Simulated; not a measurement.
We consider bcc Cs, described by HSE06 (PAW).

An unrelaxed, unreconstructed slab (atoms kept at their bulk spacing) of the (110) face has 4 atoms, two equal faces of 27.683 Å² each and an energy of -22702.5769 eV. A bulk cell of 2 atoms with the same orientation and in-plane k mesh has -11351.3956 eV. Energies are extrapolated to zero smearing.

Numerical settings: plane-wave cutoff 500 eV, 6×6×1 k mesh (along the axes of the cell as run), Fermi–Dirac smearing 0.1 eV, scalar-relativistic PAW data made under PBE.

Worked out: γ = (E_slab − N E_bulk per atom)/2A = [-22702.5769 − 4 × (-11351.3956/2)]/(2 × 27.683) = 0.0039 eV/Å². With 16.022 J/m² per eV/Å² this is 0.06 J/m², or 0.11 eV per surface cell and face.

Note: exact exchange on metals is sensitive to the k mesh and can open a false gap; the run warned that its exchange threshold was loose for the stress.
